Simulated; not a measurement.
The cluster C5H5⁻, relaxed as a singlet with RKS PBE-D4/def2-SVPD, starting from the GFN2-xTB geometry. Force threshold 0.02 eV/Å.

The restricted singlet is unstable towards broken spin symmetry in Hartree–Fock (as tested in another run); at PBE-D4/def2-SVPD this wasn't settled. The highest occupied level of the charge -1 singlet lies above zero (up to 1.94 eV). The electron is either unbound and held by the finite basis, or the level is raised by self-interaction error. Another isomer (singlet) lies 4.25 eV lower at PBE0-D4/def2-TZVPD; other spin states weren't run for this one.

Start:

```xyz
10

C    -0.855    0.323    0.716
C     1.289   -0.888    0.050
C     0.424   -0.044   -0.880
C    -0.234   -0.939    0.146
C    -0.275    1.112   -0.190
H    -1.444    0.509    1.612
H    -0.812   -1.839   -0.057
H     0.408   -0.180   -1.960
H     1.711   -0.244    0.882
H    -0.212    2.190   -0.319
```

Problem. Estimate the energy that the relaxation releases and the steps that it takes.

Solution. 1.8 kcal/mol, in 5 steps; 17 s on 4 threads of Intel Xeon on a shared host. No frequencies were taken in this run, so the end may be a saddle point.

Problem. Does the start keep its bonding and symmetry?

Solution. By distances, no bond broke or formed. The bond that changes most is C1–C5, from 1.33 to 1.36 Å (atoms count from 1). Point group Cs at the start, Cs at the end, both within 0.05 Å.

Problem. Predict the relaxed structure.

Solution. 
```
atom   x (Å)   y (Å)   z (Å)
  C1  -0.894   0.320   0.711
  C2   1.306  -0.889   0.061
  C3   0.436  -0.043  -0.879
  C4  -0.226  -0.943   0.154
  C5  -0.303   1.127  -0.215
  H6  -1.441   0.527   1.650
  H7  -0.802  -1.856  -0.091
  H8   0.402  -0.217  -1.972
  H9   1.718  -0.251   0.881
 H10  -0.196   2.225  -0.300
```
Bond lengths: 6 × C–C 1.36 to 1.54 Å; 5 × C–H 1.11 to 1.12 Å.
